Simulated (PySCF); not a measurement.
Atoms are numbered as in `[CH3:1][CH:2]([CH3:3])[N+:4](=[O:5])[O-:6]` (H(Xn): hydrogen on atom n).

Theoretical values (PySCF 2.14.0 with density-fitted response routines): GIAO PBE0/pcSseg-1 shieldings, GFN2-xTB structure. Isolated molecule, non-relativistic, one computed conformer, rapidly exchanging positions averaged.

Shifts are taken against calculated references (same method and geometry level): 13C (σref 186.93), 1H (σref 31.72) against TMS; NH3 for 15N (σref 267.73); 17O (σref 336.08) vs H2O.

```tsv
atoms	nucleus	count	δ (ppm)
C1/C3	13C	2	24.3
H(C1)/H(C3)	1H	6	1.56
H(C2)	1H	1	?
C2	13C	1	?
N4	15N	1	426.2
O5/O6	17O	2	656.5
```

Fill in the missing shifts.

Answers


- C2: 77.9 ppm, sp3 CH bonded to N; deshielded by the electronegative neighbour
- H(C2): 4.47 ppm, hydrogen on an sp3 CH bonded to N; its carbon carries N, hence the downfield position

Shifts are as computed. Against solution values, carbons near 30 ppm lie about +3 ppm off and those near 130 ppm about +5 ppm. Of 1211 compounds with measured shifts, 218 miss one by over three times the rms of a fit or turn the order of signals round; such compounds aren't used in these exercises. Unscaled 17O shifts of doubly bonded oxygen tend to come out too high, by tens of ppm or more. Experimental scales use liquid or dissolved standards, which lie at an offset from isolated NH3 (liquid NH3: subtract about 20 ppm) and H2O (liquid H2O: subtract about 36 ppm). Unscaled 15N shifts of sp2 nitrogen come out 20 to 40 ppm too high even then.

The PBE0/pcSseg-1 NMR shielding run behind this (13 atoms in its input) took 14 s of wall time on one thread (processor not recorded).
